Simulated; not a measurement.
Ideal-gas functions of H₃OPSi, SMILES `O1[SiH2]P1` at 298.15 K and 1 bar, from a frequency run at PBE0-D4/def2-TZVP.

Molar mass 78.08 g/mol, point group C1 (symmetry number 1), electronic degeneracy 1, moments of inertia 27.506, 81.993, 99.468 u Å². Harmonic wavenumbers (cm⁻¹, unscaled): 462, 514, 554, 633, 698, 761, 871, 928, 969, 2251, 2272, 2310.

Use S(trans) = R[1.5 ln M + 2.5 ln T − 1.1517]; rotational temperatures θ = 24.2544 K / I; S(rot) = R[ln(√π/σ · √(T³/θAθBθC)) + 1.5]; for each mode x = 1.438777 ν̃/T, S = R[x/(eˣ − 1) − ln(1 − e⁻ˣ)] and H = RT x/(eˣ − 1); 1 cm⁻¹ = 0.0119627 kJ/mol; R = 8.31446 J/(mol·K).

By hand: the entropy, in J/(mol·K).

Translation 163.2. Rotation: θ = 0.8818, 0.2958, 0.2438 K, giving 99.7. Vibration, mode by mode: 3.18, 2.61, 2.24, 1.66, 1.29, 1.01, 0.66, 0.52, 0.44, 0.00, 0.00, 0.00, in all 13.6. Electronic 0.0. Sum 276.5 J/(mol·K).

By hand: H − E and G − E in kJ/mol, counted from the electronic energy.

Zero-point energy ½ × 13223 × 0.0119627 = 79.1; thermal vibration 3.0; translation, rotation and pV give 4 RT = 9.9. H − E = 92.0 kJ/mol, and G − E = 92.0 − 298.15 × 276.5/1000 = 9.6 kJ/mol.

Vibration gives 5 % of the entropy. The sum counts one conformer and one mirror image; others add a mixing term.

Wall-clock times of runs on this molecule (6 atoms): PBE0-D4/def2-TZVP relaxation, 13 s; PBE0-D4/def2-TZVP vibrational analysis, 44 s. They ran on 2 threads of Arm Neoverse V1. The hosts were shared with other jobs. The program was a development build.
